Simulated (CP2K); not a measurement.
# C3H4O (cyclopropanone), step by step

Aim: energy and gradient (SVWN5/def2-SVP), then energy and gradient, then energy and gradient, then energy and forces, then energy and gradient of C3H4O (cyclopropanone). The setting varied is the solver. 

The results are computed with CP2K 2026.2.

**1. The system as given**

C3H4O: 8 atoms, total charge 0, spin state singlet. As SMILES, `O=C1CC1`. The shape is that of a GFN2-xTB optimisation.

Bond lengths: O1–C2 1.190 Å, C2–C3 1.462 Å, C2–C4 1.461 Å, C3–C4 1.538 Å, C3–H5 1.080 Å, C3–H6 1.080 Å, C4–H7 1.080 Å, C4–H8 1.080 Å. Some angles: O1–C2–C3 148.2°, O1–C2–C4 148.3°, C3–C2–C4 63.5°, C2–C3–C4 58.2°, C2–C4–C3 58.3°, C2–C3–H5 119.0°, C2–C3–H6 118.9°, C4–C3–H5 118.4°, C4–C3–H6 118.3°, C2–C4–H7 118.9°.

**2. Energy and forces at SVWN5/def2-SVP (run 1)**

The input, mol.inp:

```
&GLOBAL
  PROJECT_NAME mol
  RUN_TYPE ENERGY_FORCE
  PRINT_LEVEL MEDIUM
&END GLOBAL

&FORCE_EVAL
  METHOD Quickstep
  &DFT
    BASIS_SET_FILE_NAME ./def2_svp.basis
    POTENTIAL_FILE_NAME POTENTIAL
    &QS
      METHOD GAPW
      EPS_DEFAULT 1.0E-10
    &END QS
    ! plane-wave cutoff in Ry
    &MGRID
      CUTOFF 280
      REL_CUTOFF 50
      NGRIDS 4
    &END MGRID
    &POISSON
      PERIODIC NONE
      POISSON_SOLVER MULTIPOLE
    &END POISSON
    &SCF
      SCF_GUESS ATOMIC
      EPS_SCF 1.0E-06
      MAX_SCF 50
      &OT
        MINIMIZER DIIS
        PRECONDITIONER FULL_ALL
      &END OT
      &OUTER_SCF
        EPS_SCF 1.0E-06
        MAX_SCF 6
      &END OUTER_SCF
    &END SCF
    &XC
      &XC_FUNCTIONAL
        &LDA_X
        &END LDA_X
        &LDA_C_VWN
        &END LDA_C_VWN
      &END XC_FUNCTIONAL
    &END XC
    &PRINT
      &MOMENTS
        PERIODIC F
        REFERENCE COM
        MAX_MOMENT 1
      &END MOMENTS
      &MO_CUBES
        NLUMO 5
        NHOMO -1
        WRITE_CUBE F
      &END MO_CUBES
      &HIRSHFELD OFF
      &END HIRSHFELD
    &END PRINT
  &END DFT
  &SUBSYS
    &CELL
      ABC 10.1 9.9 9.1
      PERIODIC NONE
    &END CELL
    &COORD
      O     -1.869060     0.509560     0.865360
      C     -0.821000     0.223790     0.380300
      C      0.529990     0.638040     0.007180
      C      0.017450    -0.786990    -0.260520
      H      0.660160     1.302500    -0.833800
      H      1.265290     0.779130     0.785220
      H     -0.195950    -1.071190    -1.280330
      H      0.413110    -1.594840     0.336590
    &END COORD
    &TOPOLOGY
      &CENTER_COORDINATES
      &END CENTER_COORDINATES
    &END TOPOLOGY
    &KIND O
      BASIS_SET def2-SVP
      POTENTIAL ALL
    &END KIND
    &KIND C
      BASIS_SET def2-SVP
      POTENTIAL ALL
    &END KIND
    &KIND H
      BASIS_SET def2-SVP
      POTENTIAL ALL
    &END KIND
  &END SUBSYS
  ! extra output
  &PRINT
    &FORCES ON
    &END FORCES
  &END PRINT
&END FORCE_EVAL
```

Run with:

```console
$ OMP_NUM_THREADS=1 cp2k.psmp mol.inp > mol.out
```

Log, cut to the lines that bear on the results:

```text
CP2K| version string:                                       CP2K version 2026.2
[...]
 GLOBAL| Method name                                                        CP2K
[...]
 GLOBAL| Run type                                                   ENERGY_FORCE
[...]
 DFT| Spin restricted Kohn-Sham (RKS) calculation                            RKS
 DFT| Multiplicity                                                             1
[...]
 DFT| Charge                                                                   0
[...]
 FUNCTIONAL| LDA_X:
[...]
 FUNCTIONAL| LDA_C_VWN:
[...]
 QS| Method:                                                                GAPW
[...]
 QS| Density cutoff [a.u.]:                                                140.0
[...]
 QS| Relative density cutoff [a.u.]:                                        25.0
[...]
                             - Atoms:                                          8
[...]
                             - Spherical basis functions:                     76
[...]
 Number of electrons:                                                         30
[...]
     1 OT DIIS     0.15E+00    0.4     0.33503128      -177.5210632749 -1.78E+02
[...]
     3 OT DIIS     0.15E+00    0.5     0.00000053      -190.1245674370 -5.91E-10
  *** SCF run converged in     3 steps ***
[...]
  Overlap energy of the core charge distribution:               0.00000833305930
  Self energy of the core charge distribution:               -165.89025592049973
  Core Hamiltonian energy:                                    -26.24712880088849
  Hartree energy:                                              58.76520931008168
  Exchange-correlation energy:                                -10.86421075748868
[...]
                     Mulliken Population Analysis
 #  Atom  Element  Kind  Atomic population                           Net charge
       1     O        1          8.090773                             -0.090773
       2     C        2          5.944047                              0.055953
       3     C        2          6.188152                             -0.188152
       4     C        2          6.188034                             -0.188034
       5     H        3          0.897511                              0.102489
       6     H        3          0.897152                              0.102848
       7     H        3          0.897324                              0.102676
       8     H        3          0.897005                              0.102995
 # Total charge                             30.000000                 -0.000000
[...]
  Dipole moment [Debye]
    X=  0.2275630E+01 Y= -0.6240080E+00 Z= -0.1057787E+01  Total=      2.5858832
[...]
 WARNING : did not converge in ot_eigensolver
 number of iterations          299  exceeded maximum
 current gradient / target gradient   1.5648014515752900E-004  /    1.0000000000000001E-005
[...]
 HOMO - LUMO gap [eV] :    3.346003
[...]
 ENERGY| Total FORCE_EVAL ( QS ) energy [hartree]           -190.124567437064940
 FORCES| Atomic forces [hartree/bohr]
 FORCES|   Atom     x               y               z               |f|
 FORCES|      1 -1.34784803E-02  3.64517396E-03  6.26212258E-03   1.53026437E-02
 FORCES|      2  1.02377449E-02 -2.83245111E-03 -4.74537410E-03   1.16341212E-02
 FORCES|      3 -9.79630472E-03 -6.00462564E-03  1.86744330E-03   1.16408960E-02
 FORCES|      4 -4.12452670E-03  9.64458342E-03  4.45581609E-03   1.13966665E-02
 FORCES|      5  1.83674237E-03  1.10799566E-02 -1.44534302E-02   1.83041172E-02
 FORCES|      6  1.23304464E-02  2.06100747E-03  1.33170780E-02   1.82656023E-02
 FORCES|      7 -3.73686898E-03 -4.31282626E-03 -1.72174930E-02   1.81385425E-02
 FORCES|      8  6.73558330E-03 -1.33941129E-02  1.05524708E-02   1.83337116E-02
 FORCES| Sum     4.33632076E-06 -1.13294444E-04  3.86334852E-05
 FORCES| Total atomic force                                       1.19778883E-04
[...]
```

It took 30 s on 1 thread of Intel Xeon Platinum 8375C at 2.90GHz (Ice Lake), shared host; peak memory 0.54 GiB.

**3. Energy and gradient at SVWN5/def2-SVP (run 2)**

The input, mol.inp:

```
&GLOBAL
  PROJECT mol
  RUN_TYPE ENERGY_FORCE
  PRINT_LEVEL MEDIUM
&END

&FORCE_EVAL
  METHOD QS
  &DFT
    BASIS_SET_FILE_NAME ./def2_svp.basis
    POTENTIAL_FILE_NAME POTENTIAL
    &QS
      METHOD GAPW
      EPS_DEFAULT 1.0E-10
    &END
    &MGRID
      CUTOFF 280
      REL_CUTOFF 50
      NGRIDS 4
    &END
    &POISSON
      PERIODIC NONE
      POISSON_SOLVER MULTIPOLE
    &END
    &SCF
      SCF_GUESS ATOMIC
      EPS_SCF 1.0E-06
      MAX_SCF 50
      &OT
        MINIMIZER CG
        PRECONDITIONER FULL_SINGLE_INVERSE
      &END
      &OUTER_SCF
        EPS_SCF 1.0E-06
        MAX_SCF 6
      &END
    &END
    &XC
      &XC_FUNCTIONAL
        &LDA_X
        &END
        &LDA_C_VWN
        &END
      &END
    &END
    &PRINT
      &MOMENTS
        PERIODIC F
        REFERENCE COM
        MAX_MOMENT 1
      &END
      &MO_CUBES
        NLUMO 5
        NHOMO -1
        WRITE_CUBE F
      &END
      &HIRSHFELD OFF
      &END
    &END
  &END
  &SUBSYS
    &CELL
      ABC 10.1 9.9 9.1
      PERIODIC NONE
    &END
    &COORD
      O     -1.869060     0.509560     0.865360
      C     -0.821000     0.223790     0.380300
      C      0.529990     0.638040     0.007180
      C      0.017450    -0.786990    -0.260520
      H      0.660160     1.302500    -0.833800
      H      1.265290     0.779130     0.785220
      H     -0.195950    -1.071190    -1.280330
      H      0.413110    -1.594840     0.336590
    &END
    &TOPOLOGY
      &CENTER_COORDINATES
      &END
    &END
    &KIND O
      BASIS_SET def2-SVP
      POTENTIAL ALL
    &END
    &KIND C
      BASIS_SET def2-SVP
      POTENTIAL ALL
    &END
    &KIND H
      BASIS_SET def2-SVP
      POTENTIAL ALL
    &END
  &END
  &PRINT
    &FORCES ON
    &END
  &END
&END
```

Run with:

```console
$ OMP_NUM_THREADS=1 cp2k.psmp -i mol.inp -o mol.out
```

Log, cut to the lines that bear on the results:

```text
CP2K| version string:                                       CP2K version 2026.2
[...]
 GLOBAL| Method name                                                        CP2K
[...]
 GLOBAL| Run type                                                   ENERGY_FORCE
[...]
 DFT| Spin restricted Kohn-Sham (RKS) calculation                            RKS
 DFT| Multiplicity                                                             1
[...]
 DFT| Charge                                                                   0
[...]
 FUNCTIONAL| LDA_X:
[...]
 FUNCTIONAL| LDA_C_VWN:
[...]
 QS| Method:                                                                GAPW
[...]
 QS| Density cutoff [a.u.]:                                                140.0
[...]
 QS| Relative density cutoff [a.u.]:                                        25.0
[...]
                             - Atoms:                                          8
[...]
                             - Spherical basis functions:                     76
[...]
 Number of electrons:                                                         30
[...]
     1 OT CG       0.80E-01    0.5     0.58105716      -177.5210632749 -1.78E+02
[...]
    45 OT CG       0.90E-02    0.5     0.00000057      -190.1245674365 -7.36E-12
  *** SCF run converged in    45 steps ***
[...]
  Overlap energy of the core charge distribution:               0.00000833305930
  Self energy of the core charge distribution:               -165.89025592049973
  Core Hamiltonian energy:                                    -26.24712163905768
  Hartree energy:                                              58.76520316121928
  Exchange-correlation energy:                                -10.86421221034421
[...]
  Dipole moment [Debye]
    X=  0.2275621E+01 Y= -0.6240222E+00 Z= -0.1057787E+01  Total=      2.5858787
[...]
 HOMO - LUMO gap [eV] :    3.345944
[...]
 ENERGY| Total FORCE_EVAL ( QS ) energy [hartree]           -190.124567436470755
[...]
```

Wall time 84 s (1 thread of Intel Xeon Platinum 8375C at 2.90GHz (Ice Lake), shared host); peak memory 0.54 GiB.

Runs 3 to 4 aren't shown in full; the table further down has their settings and results.

**4. Energy and forces at SVWN5/def2-SVP (run 5)**

The input, calc.inp:

```
&FORCE_EVAL
   METHOD QUICKSTEP
   &DFT
      BASIS_SET_FILE_NAME ./def2_svp.basis
      POTENTIAL_FILE_NAME POTENTIAL
      CHARGE 0
      MULTIPLICITY 1
      &QS
         METHOD GAPW
         EPS_DEFAULT 1.0E-10
      &END QS
      &MGRID
         CUTOFF 280
         REL_CUTOFF 50
         NGRIDS 4
      &END MGRID
      &POISSON
         PERIODIC NONE
         POISSON_SOLVER MULTIPOLE
      &END POISSON
      &SCF
         SCF_GUESS ATOMIC
         EPS_SCF 1.0E-06
         MAX_SCF 150
         ADDED_MOS 5
         &DIAGONALIZATION
            ALGORITHM STANDARD
         &END DIAGONALIZATION
         &MIXING
            METHOD PULAY_MIXING
            ALPHA 0.3
            NBUFFER 8
         &END MIXING
      &END SCF
      &XC
         &XC_FUNCTIONAL
            &LDA_X
            &END LDA_X
            &LDA_C_VWN
            &END LDA_C_VWN
         &END XC_FUNCTIONAL
      &END XC
      &PRINT
         &MOMENTS
            PERIODIC F
            REFERENCE COM
            MAX_MOMENT 1
         &END MOMENTS
         &MO ON
            ENERGIES T
            OCCUPATION_NUMBERS T
            NDIGITS 6
            &EACH
               QS_SCF 0
            &END EACH
            ADD_LAST NUMERIC
         &END MO
         &HIRSHFELD OFF
         &END HIRSHFELD
      &END PRINT
   &END DFT
   &SUBSYS
      &CELL
         ABC [angstrom] 10.1 9.9 9.1
         PERIODIC NONE
      &END CELL
      &COORD
         O     -1.869060     0.509560     0.865360
         C     -0.821000     0.223790     0.380300
         C      0.529990     0.638040     0.007180
         C      0.017450    -0.786990    -0.260520
         H      0.660160     1.302500    -0.833800
         H      1.265290     0.779130     0.785220
         H     -0.195950    -1.071190    -1.280330
         H      0.413110    -1.594840     0.336590
      &END COORD
      &TOPOLOGY
         &CENTER_COORDINATES
         &END CENTER_COORDINATES
      &END TOPOLOGY
      &KIND O
         BASIS_SET def2-SVP
         POTENTIAL ALL
      &END KIND
      &KIND C
         BASIS_SET def2-SVP
         POTENTIAL ALL
      &END KIND
      &KIND H
         BASIS_SET def2-SVP
         POTENTIAL ALL
      &END KIND
   &END SUBSYS
   &PRINT
      &FORCES ON
      &END FORCES
   &END PRINT
&END FORCE_EVAL
&GLOBAL
   PROJECT calc
   RUN_TYPE ENERGY_FORCE
   PRINT_LEVEL MEDIUM
&END GLOBAL
```

Run with:

```console
$ OMP_NUM_THREADS=1 cp2k.psmp -i calc.inp -o calc.out
```

Log, cut to the lines that bear on the results:

```text
CP2K| version string:                                       CP2K version 2026.2
[...]
 GLOBAL| Method name                                                        CP2K
[...]
 GLOBAL| Run type                                                   ENERGY_FORCE
[...]
 DFT| Spin restricted Kohn-Sham (RKS) calculation                            RKS
 DFT| Multiplicity                                                             1
[...]
 DFT| Charge                                                                   0
[...]
 FUNCTIONAL| LDA_X:
[...]
 FUNCTIONAL| LDA_C_VWN:
[...]
 QS| Method:                                                                GAPW
[...]
 QS| Density cutoff [a.u.]:                                                140.0
[...]
 QS| Relative density cutoff [a.u.]:                                        25.0
[...]
                             - Atoms:                                          8
[...]
                             - Spherical basis functions:                     76
[...]
 Number of electrons:                                                         30
[...]
     1 NoMix/Diag. 0.30E+00    0.4     0.44625722      -190.9428143539 -1.91E+02
[...]
    17 Pulay/Diag. 0.30E+00    0.6     0.00000055      -190.1245673263  2.32E-06
  *** SCF run converged in    17 steps ***
[...]
  Overlap energy of the core charge distribution:               0.00000833305930
  Self energy of the core charge distribution:               -165.89025592049973
  Core Hamiltonian energy:                                    -26.24712392053224
  Hartree energy:                                              58.76520514044989
  Exchange-correlation energy:                                -10.86421185516053
[...]
  Dipole moment [Debye]
    X=  0.2275625E+01 Y= -0.6240103E+00 Z= -0.1057784E+01  Total=      2.5858777
  Decoupling Energy:                                               0.0002995692
 ENERGY| Total FORCE_EVAL ( QS ) energy [hartree]           -190.124567436521005
[...]
```

Run time: 13 s. Hardware: 1 thread of Intel Xeon Platinum 8375C at 2.90GHz (Ice Lake), shared host; peak memory 0.82 GiB.

**5. Overview of the runs**

```
run  solver           mixing  ot minimizer  energy (Eh)  dipole moment (D)  HOMO energy (eV)  LUMO energy (eV)  wall time
  1      OT                –          DIIS  -190.124567               2.59             -5.41             -2.07       30 s
  2      OT                –            CG  -190.124567               2.59             -5.41             -2.07       84 s
  3    DIAG  DIRECT_P_MIXING             –  -190.124567               2.59             -5.41             -2.07      9.6 s
  4    DIAG   BROYDEN_MIXING             –  -190.124567               2.59             -5.41             -2.07       17 s
  5    DIAG     PULAY_MIXING             –  -190.124567               2.59             -5.41             -2.07       13 s
```

**6. What came out**

```
                                       quantity          value
            run 5, SVWN5/def2-SVP: total energy  -190.12457 Eh
           run 5, SVWN5/def2-SVP: dipole moment         2.59 D
             run 5, SVWN5/def2-SVP: HOMO energy       -5.41 eV
             run 5, SVWN5/def2-SVP: LUMO energy       -2.07 eV
           run 5, SVWN5/def2-SVP: HOMO–LUMO gap        3.35 eV
run 5, SVWN5/def2-SVP: largest force on an atom     0.943 eV/Å
```

**Reading.** Of the runs within 0.1 mEh of the first, run 3 is fastest: 9.6 s against 30 s. All runs together took 2.6 min, the longest 84 s.
